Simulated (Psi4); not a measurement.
# OH (SMILES [OH]) at U-r2SCAN/cc-pVQZ-DK (sfX2C, sweep point 3)

Aim: the vertical electron affinity of OH at U-r2SCAN/cc-pVQZ-DK (sfX2C, sweep point 3), from 2 runs. 

Program for the calculation: Psi4 1.11.

### 1 The molecule

OH has 2 atoms, charge 0, and is taken as a doublet. SMILES: `[OH]`. Geometry: relaxed at GFN2-xTB.

Bond lengths: O1–H2 0.963 Å.

### 2 The energy at U-r2SCAN/cc-pVQZ-DK (sfX2C, sweep point 3)

input.inp

```
memory 1600 mb

molecule {
  0 2
  O      0.411770    -0.131830     0.212430
  H     -0.411770     0.131830    -0.212430
  symmetry c1
}

set basis cc-pVQZ-DK
set reference uks
set puream true
set scf_type pk
set dft_radial_points 99
set dft_spherical_points 590
set maxiter 150
set relativistic x2c

E, wfn = energy('r2scan', return_wfn=True)
```

Launch:

```sh
$ psi4 -i input.inp -o input.out -n 1
```

input.out, shortened:

```text
[...]
  Running in c1 symmetry.
[...]
  Nuclear repulsion =    4.394007617076014
[...]
  Multiplicity = 2
[...]
  Nalpha       = 5
  Nbeta        = 4
[...]
    Number of basis functions: 85
[...]
    WARNING: The X2C and Dirac Hamiltonians have substatially different eigenvalues!
             This is probably caused by the recontraction of the basis set.
[...]
   @UKS iter   1:   -75.72833796602373   -3.24639e-01   4.84055e-03 ADIIS/DIIS
[...]
   @UKS iter   7:   -75.78570792230730   -8.06631e-08   6.37888e-07 DIIS
[...]
   @S^2 Observed:                7.536469110E-01
[...]
    Orbital Energies [Eh]
    ---------------------
    Alpha Occupied:
       1A    -19.034762     2A     -0.988244     3A     -0.442631
       4A     -0.387963     5A     -0.304044
    Alpha Virtual:
       6A      0.036076     7A      0.307870     8A      0.389594
       9A      0.407722    10A      0.432654    11A      0.546420
      12A      0.559108    13A      0.621587    14A      0.982763
      15A      0.991442    16A      0.997996    17A      1.230896
      18A      1.279377    19A      1.311417    20A      1.595864
      21A      2.076990    22A      2.077260    23A      2.130363
      24A      2.165105    25A      2.306463    26A      2.348318
[...]
  @UKS Final Energy:   -75.78570792230730
   => Energetics <=
    Nuclear Repulsion Energy =              4.3940076170760136
    One-Electron Energy =                -112.8301216565151890
    Two-Electron Energy =                  41.5305663358801738
    DFT Exchange-Correlation Energy =      -8.8801602187482978
    Empirical Dispersion Energy =           0.0000000000000000
    VV10 Nonlocal Energy =                  0.0000000000000000
    Total Energy =                        -75.7857079223072958
[...]
 Multipole Moments:
 ------------------------------------------------------------------------------------
     Multipole            Electronic (a.u.)      Nuclear  (a.u.)        Total (a.u.)
 ------------------------------------------------------------------------------------
 L = 1.  Multiply by 2.5417464519 to convert [e a0] to [Debye]
 Dipole X            :          0.0000000            0.0000000            0.0000000
 Dipole Y            :         -0.0000000           -0.0000000           -0.0000000
 Dipole Z            :          0.1972899           -0.8493960           -0.6521061
 Magnitude           :                                                    0.6521061
[...]
```

Run time: 14 s. Hardware: 1 thread of AMD EPYC 7B13 (Zen 3), shared host; peak memory 1 GiB.

### 3 The singlet anion, same level

input.in

```
memory 1.6 GB

molecule {
  -1 1
  O      0.411770    -0.131830     0.212430
  H     -0.411770     0.131830    -0.212430
  symmetry c1
}

set {
  basis cc-pVQZ-DK
  puream true
  scf_type pk
  dft_radial_points 99
  dft_spherical_points 590
  relativistic x2c
}

e_tot = energy('r2scan')
print_variables()
```

Launch:

```sh
$ psi4 input.in input.out -n 1
```

input.out, shortened:

```text
[...]
  Running in c1 symmetry.
[...]
  Nuclear repulsion =    4.394007617076014
[...]
  Multiplicity = 1
[...]
  Nalpha       = 5
  Nbeta        = 5
[...]
    Number of basis functions: 85
[...]
    WARNING: The X2C and Dirac Hamiltonians have substatially different eigenvalues!
             This is probably caused by the recontraction of the basis set.
[...]
   @RKS iter   1:   -75.46695370122320   -6.32544e-02   1.14055e-02 ADIIS/DIIS
[...]
   @RKS iter   8:   -75.82191301835584   -1.24444e-08   1.87314e-07 DIIS
[...]
    Orbital Energies [Eh]
    ---------------------
    Doubly Occupied:
       1A    -18.539276     2A     -0.507322     3A     -0.013655
       4A      0.130342     5A      0.130342
[...]
  @RKS Final Energy:   -75.82191301835584
   => Energetics <=
    Nuclear Repulsion Energy =              4.3940076170760136
    One-Electron Energy =                -116.8962853892248575
    Two-Electron Energy =                  45.8433912572058730
    DFT Exchange-Correlation Energy =      -9.1630265034128744
    Empirical Dispersion Energy =           0.0000000000000000
    VV10 Nonlocal Energy =                  0.0000000000000000
    Total Energy =                        -75.8219130183558434
[...]
 Multipole Moments:
 ------------------------------------------------------------------------------------
     Multipole            Electronic (a.u.)      Nuclear  (a.u.)        Total (a.u.)
 ------------------------------------------------------------------------------------
 L = 1.  Multiply by 2.5417464519 to convert [e a0] to [Debye]
 Dipole X            :          0.0000000            0.0000000            0.0000000
 Dipole Y            :          0.0000000           -0.0000000            0.0000000
 Dipole Z            :          0.4008633           -0.8493960           -0.4485326
 Magnitude           :                                                    0.4485326
[...]
```

It took 9.9 s on 1 thread of AMD EPYC 7B13 (Zen 3), shared host; peak memory 1 GiB.

### 4 Outcome

At U-r2SCAN/cc-pVQZ-DK (sfX2C, sweep point 3):

| quantity | value |
| --- | --- |
| doublet OH: total energy | -75.78571 Eh |
| doublet OH: dipole moment | 1.66 D |
| doublet OH: HOMO energy (highest over α and β) | -7.60 eV |
| doublet OH: LUMO energy (lowest over α and β) | -5.23 eV |
| doublet OH: ⟨S²⟩ | 0.754 |
| singlet anion: total energy | -75.82191 Eh |
| singlet anion: HOMO energy | 3.55 eV |
| singlet anion: LUMO energy | 8.21 eV |
| singlet anion: HOMO–LUMO gap (to an unbound level, set by the basis) | 4.67 eV |
| vertical electron affinity (to the singlet anion) | 0.985 eV |

At fixed nuclei the extra electron is bound by 0.99 eV (95.1 kJ/mol). The basis has no diffuse functions, so the error can be as large as this value. The HOMO (singlet anion) lies at positive energy, 3.55 eV, as semi-local functionals often give for anions; only total energies tell whether the electron is bound.
